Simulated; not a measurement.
The gradient vanishes at this geometry of [methane]+.

```xyz
5

C      0.0003     0.0003     0.0001
H     -0.6485    -0.6125    -0.6785
H      0.3026     1.0628     0.1906
H     -0.6348    -0.1158     0.9166
H      0.9804    -0.3348    -0.4288
```
Charge +1, spin multiplicity 2.

**Question.** Is this stationary point a minimum or a saddle point for B3LYP (VWN5)/def2-TZVP, unrestricted? Give the evidence from the Hessian.

**Answer.** Minimum. Modes (cm⁻¹): 367, 367, 1067, 1296, 1442, 2669, 2799, 2861, 2861. No other multiplicity that converged ends lower. At this point <S²> = 0.75.
